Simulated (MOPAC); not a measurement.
**C4H5NO (SMILES N#CCC1CO1) at PM6**

What is the adiabatic ionisation energy of C4H5NO at PM6? 

The results are computed with MOPAC 23.2.5.

12 further runs of the same task are left out: 2 that didn't finish, 10 set aside as unsound or not needed.

### Step 1. The system as given

C4H5NO has 11 atoms, charge 0, and is taken as a singlet. SMILES: `N#CCC1CO1`. All atoms were displaced at random from a relaxed shape. The run starts from this shape.

Bond lengths: N1–C2 1.139 Å, C2–C3 1.470 Å, C3–C4 1.512 Å, C4–C5 1.429 Å, C4–O6 1.400 Å, C5–O6 1.399 Å, C3–H7 1.096 Å, C3–H8 1.107 Å, C4–H9 1.099 Å, C5–H10 1.079 Å, C5–H11 1.122 Å. Some angles: N1–C2–C3 177.6°, C2–C3–C4 112.8°, C3–C4–C5 121.2°, C3–C4–O6 116.9°, C5–C4–O6 59.3°, C4–C5–O6 59.3°, C4–O6–C5 61.4°, C2–C3–H7 108.4°, C2–C3–H8 107.7°, C4–C3–H7 110.7°.

### Step 2. A structure relaxation at PM6

File job.mop:

```
EF GNORM=0.02 CHARGE=0 CYCLES=300 DISP PRECISE MULLIK PM6 AUX(PRECISION=6) T=10M THREADS=1
C4H5NO
N#CCC1CO1
N     -2.872355     0.548387     1.249500
C     -1.748067     0.440683     1.100850
C     -0.299301     0.347825     0.869268
C      0.047598     0.134639    -0.586762
C      1.212633    -0.597683    -0.971255
O     -0.059256    -1.171636    -1.078220
H      0.171752     1.260429     1.250880
H      0.083377    -0.503099     1.465715
H     -0.348103     0.915576    -1.251540
H      1.717917    -0.371015    -1.897637
H      1.885892    -1.001022    -0.170061
```

Launch:

```bash
$ mopac job.mop
```

job.out:

```text
MOPAC v23.2.5
PM6 CALCULATION RESULTS
[...]
 *  GNORM      - EXIT WHEN GRADIENT NORM DROPS BELOW 0.020
[...]
           Empirical Formula: C4 H5 N O  =    11 atoms
      MOLECULAR POINT GROUP   :   C1
[...]
 CYCLE:     1 TIME:   0.004 TIME LEFT: 10.00M  GRAD.:   203.134 HEAT:  23.87475
[...]
 CYCLE:    63 TIME:   0.004 TIME LEFT: 10.00M  GRAD.:     0.014 HEAT:  15.68434
[...]
     SCF FIELD WAS ACHIEVED
[...]
                              SUM =         15.68434 KCAL/MOL = FINAL HEAT OF FORMATION
          TOTAL ENERGY            =      -1026.86125 EV
          ELECTRONIC ENERGY       =      -3589.30620 EV
          CORE-CORE REPULSION     =       2562.44495 EV
          COSMO AREA              =        124.45 SQUARE ANGSTROMS
          COSMO VOLUME            =        109.92 CUBIC ANGSTROMS
          GRADIENT NORM           =          0.01398          =       0.00421 PER ATOM
          IONIZATION POTENTIAL    =         10.765440 EV
          HOMO LUMO ENERGIES (EV) =        -10.765  0.941
          NO. OF FILLED LEVELS    =         16
          MOLECULAR WEIGHT        =         83.0896         POINT GROUP:  C1
[...]
                             CARTESIAN COORDINATES
   1    N       -2.855534204     0.925746723     1.305341914
   2    C       -1.776258029     0.561006066     1.114234681
   3    C       -0.417852883     0.105057500     0.884050849
   4    C       -0.100190718    -0.014898699    -0.594336985
   5    C        1.297288469    -0.362082713    -1.028947249
   6    O        0.232967262    -1.365971761    -1.038926227
   7    H        0.303866304     0.799276268     1.379592494
   8    H       -0.264939325    -0.891251518     1.377867423
   9    H       -0.771866146     0.517312605    -1.277754555
  10    H        1.657514943    -0.080233301    -2.016711084
  11    H        2.083781757    -0.551108823    -0.302291741
           Empirical Formula: C4 H5 N O  =    11 atoms
[...]
              NET ATOMIC CHARGES AND DIPOLE CONTRIBUTIONS
  ATOM NO.   TYPE          CHARGE      No. of ELECS.   s-Pop       p-Pop
    1          N          -0.200487        5.2005     1.80954     3.39094
    2          C           0.078297        3.9217     1.12748     2.79423
    3          C          -0.303238        4.3032     1.08027     3.22297
    4          C           0.083787        3.9162     1.09980     2.81641
    5          C          -0.139264        4.1393     1.11334     3.02592
    6          O          -0.393577        6.3936     1.91083     4.48275
    7          H           0.187377        0.8126     0.81262
    8          H           0.204914        0.7951     0.79509
    9          H           0.162746        0.8373     0.83725
   10          H           0.161335        0.8387     0.83867
   11          H           0.158111        0.8419     0.84189
 DIPOLE           X         Y         Z       TOTAL
 POINT-CHG.     3.618     1.751     0.094     4.021
 HYBRID         0.370    -0.797    -0.086     0.883
 SUM            3.989     0.953     0.009     4.101
[...]
 * JOB ENDED NORMALLY *
[...]
```

It took 0.24 s on 1 thread of Arm Neoverse V2, shared host.

The path in brief:

| step | energy from the first frame kept (eV) | largest force (eV/Å) |
| --- | --- | --- |
| 0 | 0.0000 | 5.0157 |
| 3 | -0.2990 | 1.2825 |
| 6 | -0.3202 | 0.7808 |
| 9 | -0.3318 | 0.3059 |
| 12 | -0.3349 | 0.0796 |
| 15 | -0.3355 | 0.0406 |
| 18 | -0.3363 | 0.0664 |
| 21 | -0.3399 | 0.1219 |
| 24 | -0.3449 | 0.0996 |
| 27 | -0.3492 | 0.0748 |
| 30 | -0.3525 | 0.0893 |
| 33 | -0.3543 | 0.0569 |
| 36 | -0.3548 | 0.0351 |
| 39 | -0.3550 | 0.0284 |
| 42 | -0.3551 | 0.0119 |
| 45 | -0.3552 | 0.0066 |
| 48 | -0.3551 | 0.0142 |
| 51 | -0.3551 | 0.0222 |
| 54 | -0.3552 | 0.0012 |
| 57 | -0.3552 | 0.0007 |
| 60 | -0.3552 | 0.0009 |
| 62 | -0.3552 | 0.0004 |

After the run. Bond lengths: N1–C2 1.155 Å, C2–C3 1.451 Å, C3–C4 1.517 Å, C4–C5 1.504 Å, C4–O6 1.461 Å, C5–O6 1.463 Å, C3–H7 1.117 Å, C3–H8 1.122 Å, C4–H9 1.096 Å, C5–H10 1.089 Å, C5–H11 1.087 Å. Some angles: N1–C2–C3 179.6°, C2–C3–C4 112.1°, C3–C4–C5 119.6°, C3–C4–O6 114.7°, C5–C4–O6 59.1°, C4–C5–O6 59.0°, C4–O6–C5 61.9°, C2–C3–H7 109.8°, C2–C3–H8 109.7°, C4–C3–H7 110.3°.

### Step 3. The doublet cation: a geometry optimisation at PM6

File run.mop:

```
PM6 DOUBLET UHF GNORM=0.05 CYCLES=300 CHARGE=1 DISP AUX(PRECISION=6) T=10M THREADS=1
C4H5NO

N     -2.855534 1     0.925747 1     1.305342 1
C     -1.776258 1     0.561006 1     1.114235 1
C     -0.417853 1     0.105058 1     0.884051 1
C     -0.100191 1    -0.014899 1    -0.594337 1
C      1.297288 1    -0.362083 1    -1.028947 1
O      0.232967 1    -1.365972 1    -1.038926 1
H      0.303866 1     0.799276 1     1.379592 1
H     -0.264939 1    -0.891252 1     1.377867 1
H     -0.771866 1     0.517313 1    -1.277755 1
H      1.657515 1    -0.080233 1    -2.016711 1
H      2.083782 1    -0.551109 1    -0.302292 1
```

Launch:

```bash
$ mopac run.mop
```

run.out, cut to the lines that bear on the results:

```text
MOPAC v23.2.5
PM6 CALCULATION RESULTS
[...]
 *  GNORM      - EXIT WHEN GRADIENT NORM DROPS BELOW 0.050
[...]
           Empirical Formula: C4 H5 N O  =    11 atoms
      MOLECULAR POINT GROUP   :   C1
[...]
 CYCLE:     1 TIME:   0.008 TIME LEFT: 10.00M  GRAD.:    56.089 HEAT:  249.7273
[...]
 CYCLE:    56 TIME:   0.000 TIME LEFT: 10.00M  GRAD.:     0.049 HEAT:  247.0765
[...]
     SCF FIELD WAS ACHIEVED
[...]
                              SUM =        247.07645 KCAL/MOL = FINAL HEAT OF FORMATION
          TOTAL ENERGY            =      -1016.82714 EV
          ELECTRONIC ENERGY       =      -3576.63454 EV
          CORE-CORE REPULSION     =       2559.80740 EV
          COSMO AREA              =        124.11 SQUARE ANGSTROMS
          COSMO VOLUME            =        109.91 CUBIC ANGSTROMS
          GRADIENT NORM           =          0.04896          =       0.01476 PER ATOM
          IONIZATION POTENTIAL    =         16.674903 EV
          ALPHA SOMO LUMO (EV)    =        -16.688 -6.474
          BETA  SOMO LUMO (EV)    =        -16.675 -9.225
          NO. OF ALPHA ELECTRONS  =         16
          NO. OF BETA  ELECTRONS  =         15
          MOLECULAR WEIGHT        =         83.0896         POINT GROUP:  C1
[...]
                             CARTESIAN COORDINATES
[...]
              NET ATOMIC CHARGES AND DIPOLE CONTRIBUTIONS
  ATOM NO.   TYPE          CHARGE      No. of ELECS.   s-Pop       p-Pop
    1          N          -0.042112        5.0421     1.80405     3.23806
    2          C          -0.014564        4.0146     1.11414     2.90043
    3          C          -0.285380        4.2854     1.07763     3.20775
    4          C           0.066675        3.9333     1.15589     2.77743
    5          C          -0.241575        4.2416     1.15246     3.08911
    6          O           0.284226        5.7158     1.93736     3.77842
    7          H           0.246114        0.7539     0.75389
    8          H           0.217707        0.7823     0.78229
    9          H           0.232348        0.7677     0.76765
   10          H           0.270805        0.7292     0.72920
   11          H           0.265755        0.7342     0.73424
 DIPOLE           X         Y         Z       TOTAL
 POINT-CHG.     6.997    -1.077    -3.488     7.892
 HYBRID         0.462    -0.650    -0.305     0.853
 SUM            7.459    -1.727    -3.793     8.545
[...]
 * JOB ENDED NORMALLY *
[...]
```

Wall time 0.22 s (1 thread of Arm Neoverse V2, shared host).

Step by step:

```csv
step,energy from the first frame kept (eV),largest force (eV/Å)
0,0.0000,1.4360
3,-0.0731,0.7228
6,-0.0882,0.2612
9,-0.0919,0.1002
12,-0.0933,0.0463
15,-0.0943,0.0419
18,-0.0951,0.0386
21,-0.0962,0.0548
24,-0.0982,0.0726
27,-0.1009,0.0709
30,-0.1049,0.0706
33,-0.1121,0.1776
36,-0.1141,0.0369
39,-0.1147,0.0321
42,-0.1149,0.0160
45,-0.1149,0.0051
48,-0.1149,0.0024
51,-0.1150,0.0018
54,-0.1150,0.0017
55,-0.1150,0.0012
```

After the run. Bond lengths: N1–C2 1.153 Å, C2–C3 1.454 Å, C3–C4 1.499 Å, C4–C5 1.494 Å, C5–O6 1.450 Å, C3–H7 1.136 Å, C3–H8 1.123 Å, C4–H9 1.114 Å, C5–H10 1.115 Å, C5–H11 1.113 Å. Some angles: N1–C2–C3 179.1°, C2–C3–C4 111.6°, C3–C4–C5 122.5°, C4–C5–O6 63.4°, C2–C3–H7 109.3°, C2–C3–H8 109.8°, C4–C3–H7 108.6°, C4–C3–H8 113.7°, C3–C4–H9 116.3°, C5–C4–H9 119.3°. A long bond or contact: C4–O6 1.547 Å.

### Step 4. Summary of results

Level: PM6.

| quantity | value |
| --- | --- |
| run 1, PM6: total energy at the end | -37.73645 Eh |
| run 1, PM6: dipole moment | 4.10 D |
| run 1, PM6: HOMO energy | -10.77 eV |
| run 1, PM6: LUMO energy | 0.94 eV |
| run 1, PM6: HOMO–LUMO gap | 11.71 eV |
| run 1, PM6: heat of formation | 15.7 kcal/mol |
| doublet cation: total energy at the end | -37.36771 Eh |
| doublet cation: HOMO energy (over α and β) | -16.68 eV |
| doublet cation: LUMO energy (over α and β) | -9.22 eV |
| doublet cation: heat of formation | 247.1 kcal/mol |
| doublet cation: ⟨S²⟩ | 0.799 |
| adiabatic ionisation energy (to the doublet cation, no zero-point term) | 10.034 eV |

The adiabatic ionisation energy (to the doublet cation, no zero-point term) is 10.03 eV (968 kJ/mol). The optimisation (run 1, PM6) took 62 steps and changed the energy by -0.355 eV. The optimisation (doublet cation) took 55 steps and changed the energy by -0.115 eV.
